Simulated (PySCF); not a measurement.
**One shape, several levels: C4H5O− (SMILES C#CCC[O-])**

Wanted: a comparison of 5 runs (HF/STO-3G, BLYP/3-21G, PBE0/3-21G, B3LYP/6-31G*, CCSD(T)/pcseg-1) of C4H5O−. 

The results are computed with PySCF 2.14.0.

### Step 1. The molecule

C4H5O−: 10 atoms, total charge -1, spin state singlet. SMILES: `C#CCC[O-]`. Geometry: relaxed at GFN2-xTB. This is one conformer, not always the lowest.

Bond lengths: C1–C2 1.202 Å, C2–C3 1.430 Å, C3–C4 1.630 Å, C4–O5 1.285 Å, C1–H6 1.050 Å, C3–H7 1.097 Å, C3–H8 1.093 Å, C4–H9 1.155 Å, C4–H10 1.148 Å. Some angles: C1–C2–C3 177.8°, C2–C3–C4 112.6°, C3–C4–O5 116.0°, C2–C1–H6 177.5°, C2–C3–H7 109.6°, C2–C3–H8 110.3°, C4–C3–H7 108.3°, C4–C3–H8 106.5°, C3–C4–H9 101.2°, C3–C4–H10 103.5°.

### Step 2. Energy and forces at HF/STO-3G (run 1)

input.py

```python
import pyscf.grad
from pyscf import gto

mol = gto.M(
    atom='''
C     -4.171570     1.088709    -0.609380
C     -2.253990    -0.031615    -0.131733
C      0.058714    -1.282274     0.489609
C      2.538696     0.438738    -0.124098
O      3.240200     0.504198    -2.446969
H     -5.804426     2.110560    -1.088331
H      0.075003    -1.752249     2.509103
H      0.257664    -3.012431    -0.620737
H      4.001949    -0.418064     1.251547
H      2.057742     2.354410     0.770989
''',
    basis='sto-3g',
    unit='bohr',
    charge=-1,
    verbose=3,
    max_memory=1860,
    spin=0,
)

hf = mol.RHF()
hf.conv_tol = 1e-10
hf.kernel()
if not hf.converged:
    hf = hf.newton().run(hf.mo_coeff, hf.mo_occ)

etot = hf.e_tot
print(f'total energy: {etot:.8f} hartree')
grad = hf.Gradients().kernel()
hf.analyze()
```

Launch:

```sh
$ OMP_NUM_THREADS=1 python input.py
```

Log:

```text
converged SCF energy = -226.023989831284
total energy: -226.02398983 hartree
[... 14 lines left out ...]
MO #6   energy= -0.87341041956589  occ= 2
[... 5 lines left out ...]
MO #12  energy= -0.347968888072945 occ= 2
[... 5 lines left out ...]
MO #18  energy= 0.105667166731656  occ= 2
[... 5 lines left out ...]
MO #24  energy= 0.896514442709611  occ= 0
[... 5 lines left out ...]
MO #30  energy= 1.68722469571334   occ= 0
[... 12 lines left out ...]
WARN: System has nonzero charge -1; the dipole moment is origin-dependent.
Location of origin: [0. 0. 0.]

Dipole moment(X, Y, Z, Debye): -5.05589, -1.26796,  3.80863
```

Wall time 3.9 s (1 thread of Intel Xeon at 2.50GHz (Skylake/Cascade Lake), shared host); peak memory 0.12 GiB.

### Step 3. Energy and gradient at BLYP/3-21G (run 2)

calc.py

```python
import pyscf.grad
from pyscf import gto, dft

system = gto.M(
    atom='''
C       -2.207500       0.576120      -0.322470
C       -1.192760      -0.016730      -0.069710
C        0.031070      -0.678550       0.259090
C        1.343420       0.232170      -0.065670
O        1.714640       0.266810      -1.294880
H       -3.071570       1.116860      -0.575920
H        0.039690      -0.927250       1.327760
H        0.136350      -1.594110      -0.328480
H        2.117740      -0.221230       0.662290
H        1.088910       1.245900       0.407990
''',
    basis='3-21g',
    max_memory=1860,
    verbose=3,
    charge=-1,
)

mf = dft.RKS(system)
mf.xc = 'blyp'
mf.conv_tol = 1e-10
mf.grids.level = 5
mf.kernel()
if not mf.converged:
    mf = mf.newton().run(mf.mo_coeff, mf.mo_occ)

energy = mf.e_tot
print(f'total energy: {energy:.8f} hartree')
grad = mf.Gradients().kernel()
dip = mf.dip_moment()
pop, q = mf.mulliken_pop()
```

Launch:

```sh
$ OMP_NUM_THREADS=1 python calc.py
```

Log:

```text
converged SCF energy = -229.166443533434
total energy: -229.16644353 hartree
--------------- RKS gradients ---------------
         x                y                z
0 C     0.0316343259    -0.0183777588     0.0082962576
1 C    -0.0209410247     0.0192903290    -0.0069735881
2 C     0.0078146922     0.0035446721    -0.0102286183
[... 6 lines of this table left out ...]
9 H     0.0064912114    -0.0017676937    -0.0143204663
----------------------------------------------

WARN: System has nonzero charge -1; the dipole moment is origin-dependent.
[... 2 lines left out ...]
Dipole moment(X, Y, Z, Debye): -3.87388, -1.24392,  3.03011
[... 66 lines left out ...]
charge of    9H =     -0.02183
```

Wall time 38 s (1 thread of Intel Xeon at 2.50GHz (Skylake/Cascade Lake), shared host); peak memory 0.57 GiB.

Runs 3 to 4 aren't shown in full; the table further down has their settings and results.

### Step 4. A single-point energy at CCSD(T)/pcseg-1 (run 5)

job.py

```python
from pyscf import gto, cc

mol = gto.M(
    atom='''
C     -4.171570     1.088709    -0.609380
C     -2.253990    -0.031615    -0.131733
C      0.058714    -1.282274     0.489609
C      2.538696     0.438738    -0.124098
O      3.240200     0.504198    -2.446969
H     -5.804426     2.110560    -1.088331
H      0.075003    -1.752249     2.509103
H      0.257664    -3.012431    -0.620737
H      4.001949    -0.418064     1.251547
H      2.057742     2.354410     0.770989
''',
    basis='pcseg-1',
    verbose=4,
    unit='bohr',
    charge=-1,
    max_memory=1860,
)

hf = mol.RHF()
hf.conv_tol = 1e-10
hf.kernel()
if not hf.converged:
    hf = hf.newton().run(hf.mo_coeff, hf.mo_occ)

mycc = cc.CCSD(hf, frozen=5)
mycc.kernel()
e_t = mycc.ccsd_t()
etot = mycc.e_tot + e_t
print('E = %.10f Eh' % etot)
dip = hf.dip_moment()
pop, q = hf.mulliken_pop()
```

Launch:

```sh
$ OMP_NUM_THREADS=1 python job.py
```

Log:

```text
PySCF version 2.14.0

[... 70 lines left out ...]
converged SCF energy = -229.058316107354
[... 12 lines left out ...]
Init t2, MP2 energy = -229.787247204055  E_corr(MP2) -0.728931096701285
[... 15 lines left out ...]
CCSD converged
[... 4 lines left out ...]
WARN: System has nonzero charge -1; the dipole moment is origin-dependent.
[... 2 lines left out ...]
Dipole moment(X, Y, Z, Debye): -5.12946, -1.28993,  4.53923
[... 106 lines left out ...]
charge of    9H =     -0.05677
```

Wall time 88 s (1 thread of Intel Xeon at 2.50GHz (Skylake/Cascade Lake), shared host); peak memory 0.67 GiB.

### Step 5. Overview of the runs

```tsv
run	level	integration grid	Cartesian functions	energy (Eh)	HOMO energy (eV)	LUMO energy (eV)	HOMO–LUMO gap (eV)	wall time
1	HF/STO-3G	–	no	-226.023990	2.98	15.61	12.63	3.9 s
2	BLYP/3-21G	5	no	-229.166444	3.21	5.87	2.65	38 s
3	PBE0/3-21G	5	no	-228.985627	1.64	6.55	4.91	39 s
4	B3LYP/6-31G* (Cartesian functions)	5	yes	-230.545264	1.33	6.14	4.81	70 s
5	CCSD(T)/pcseg-1	–	no	-229.845781	-3.09	7.95	11.04	88 s
```

### Step 6. Outcome

| quantity | value |
| --- | --- |
| run 5: total energy | -229.84578 Eh |
| run 5: HOMO energy (Hartree–Fock orbitals) | -3.09 eV |
| run 5: LUMO energy (Hartree–Fock orbitals) | 7.95 eV |
| run 5: HOMO–LUMO gap (to an unbound level, set by the basis) | 11.04 eV |
| run 5: correlation energy (5 core orbitals frozen) | -787.5 mEh |
| run 5: (T) correction | -26.88 mEh |
| run 5: T1 diagnostic | 0.016 |

In words: Over runs 1, 2, 3, 4 the HOMO–LUMO gap runs from 2.65 eV (BLYP/3-21G) to 12.63 eV (HF/STO-3G). The two ends differ in method and basis. The empty levels of an anion lie above zero and hang on the basis. Totals of different functionals can't be ranked against each other. In runs 1, 2, 3, 4 the HOMO lies above zero, so the outermost electron may be held by the basis alone. In run 1 the basis is minimal, so the values are rough. All runs together took 4 min, the longest 88 s.
